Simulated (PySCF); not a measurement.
Cartesian coordinates in Å; atom numbers follow the order of the lines, from 1:
```xyz
16

C     2.3704   -0.2146    0.0497
C     0.9325   -0.6985   -0.0512
C    -0.0855    0.3358    0.4061
C    -1.5270   -0.1272    0.2793
N    -2.4434    0.8811    0.7753
H     2.6281    0.0564    1.0861
H     3.0837   -0.9851   -0.2803
H     2.5352    0.6799   -0.5725
H     0.8088   -1.6175    0.5490
H     0.7132   -0.9920   -1.0933
H     0.0979    0.6165    1.4574
H     0.0487    1.2640   -0.1815
H    -1.7094   -0.4343   -0.7749
H    -1.6606   -1.0416    0.8843
H    -2.3850    1.7188    0.1977
H    -3.4056    0.5577    0.7035
```

Geometry: PBE0-D3(BJ)/def2-SVP; GIAO shifts from PySCF, gas phase, non-relativistic, averaged over equivalent atoms.

At HF/pcSseg-1 (140 basis functions, 8.7 s wall time on 1 thread of an Arm Neoverse N1, shared host):
| atoms | δ (ppm) |
| --- | --- |
| C4 | 42.0 |
| C3 | 34.9 |
| C2 | 21.4 |
| C1 | 16.3 |
| N5 | 28.5 |
| H13/H14 | 2.29 |
| H11/H12 | 1.14 |
| H6/H7/H8 | 1.06 |
| H9/H10 | 0.94 |
| H15/H16 | 0.34 |

Scale: ¹³C (190.85 ppm) and ¹H (31.69 ppm) against TMS; ¹⁵N (265.72 ppm) vs NH3 (reference shieldings calculated alike).

Estimate the result of repeating the calculation with PBE0/def2-TZVP.

## Answers


```
   atoms  δ at PBE0/def2-TZVP  change
      C4                 48.0    +6.0
      C3                 39.7    +4.8
      C2                 24.8    +3.4
      C1                 16.5    +0.2
      N5                 37.4    +8.9
 H13/H14                 2.69   +0.40
 H11/H12                 1.34   +0.20
H6/H7/H8                 0.95   -0.11
  H9/H10                 1.25   +0.31
 H15/H16                 0.12   -0.22
```

δ = σ(ref) − σ, references computed at the same level: ¹³C (σref 186.65) and ¹H (σref 31.48) vs TMS; NH3 for ¹⁵N (σref 265.93).

The largest change is at N5 (amine nitrogen). Cost: 221 basis functions, 24 s wall time on 1 thread of an Arm Neoverse V1, shared host. The order of the carbon signals is the same at both levels.

Experimental scales use liquid or dissolved standards, which lie at an offset from isolated NH3 (liquid NH3: subtract about 20 ppm).
